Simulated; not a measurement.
Input:
A basis named .json is the Basis Set Exchange file of that set.

Input:
```yaml
crystal:
  periodic: [false, false, false]
  atoms:
    - {symbol: C, position_ang: [0.01271391, 0.96429296, 0.09450453]}
    - {symbol: C, position_ang: [0.74968012, -0.36903942, 0.02506042]}
    - {symbol: C, position_ang: [-0.75912986, -0.34917026, 0.02530572]}
    - {symbol: H, position_ang: [0.01871361, 1.43221813, -0.90372881]}
    - {symbol: H, position_ang: [1.21151338, -0.75423325, -0.89420606]}
    - {symbol: H, position_ang: [1.27979107, -0.73318520, 0.91105030]}
    - {symbol: H, position_ang: [-1.29835796, -0.69923418, 0.91146945]}
    - {symbol: H, position_ang: [-1.23124509, -0.72206515, -0.89380892]}
basis:
  gaussian:
    orbitals: cc-pwCVTZ.json
total_charge: -1
magnetization: {spin_polarized: false}
correlation: {method: ccsd_t, frozen_orbitals: {C: 0, H: 0}}
```

Question: Predict the final energy.

Answer: -117.13851 Eh (CCSD(T,full)/cc-pwCVTZ). The run takes roughly 60 core-seconds.

It need not be the lowest isomer of its formula. Whether it binds its extra electron was not tested at this geometry.
